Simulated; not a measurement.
Ideal-gas functions of C3H4N, SMILES `C[CH]C#N` radical at 500 K and 1 bar, from a frequency run at PBE0-D4/def2-TZVP.

Molar mass 54.07 g/mol, point group Cs (symmetry number 1), electronic degeneracy 2, moments of inertia 12.788, 109.186, 118.867 u Å². Harmonic wavenumbers (cm⁻¹, unscaled): 79, 222, 422, 583, 594, 870, 992, 1100, 1157, 1385, 1395, 1462, 1486, 2166, 3032, 3081, 3156, 3200.

Use S(trans) = R[1.5 ln M + 2.5 ln T − 1.1517]; rotational temperatures θ = 24.2544 K / I; S(rot) = R[ln(√π/σ · √(T³/θAθBθC)) + 1.5]; for each mode x = 1.438777 ν̃/T, S = R[x/(eˣ − 1) − ln(1 − e⁻ˣ)] and H = RT x/(eˣ − 1); 1 cm⁻¹ = 0.0119627 kJ/mol; R = 8.31446 J/(mol·K).

By hand: the entropy, in J/(mol·K).

Translation 169.4. Rotation: θ = 1.8967, 0.2221, 0.204 K, giving 104.9. Vibration, mode by mode: 20.65, 12.18, 7.19, 4.92, 4.80, 2.56, 1.94, 1.52, 1.33, 0.78, 0.77, 0.65, 0.62, 0.12, 0.01, 0.01, 0.01, 0.01, in all 60.1. Electronic 5.8. Sum 340.2 J/(mol·K).

By hand: H − E and G − E in kJ/mol, counted from the electronic energy.

Zero-point energy ½ × 26382 × 0.0119627 = 157.8; thermal vibration 15.9; translation, rotation and pV give 4 RT = 16.6. H − E = 190.3 kJ/mol, and G − E = 190.3 − 500 × 340.2/1000 = 20.2 kJ/mol.

Vibration gives 18 % of the entropy, 20.6 J/(mol·K) of it from the mode under 150 cm⁻¹: soft modes count most, and the harmonic formula is weakest for them.

Wall times of runs on this molecule (8 atoms): PBE0-D4/def2-TZVP relaxation, 22 s; PBE0-D4/def2-TZVP vibrational analysis, 82 s. They ran on 2 threads of AMD EPYC 7R13. The hosts were shared, so the times are rough. The program was a development build.
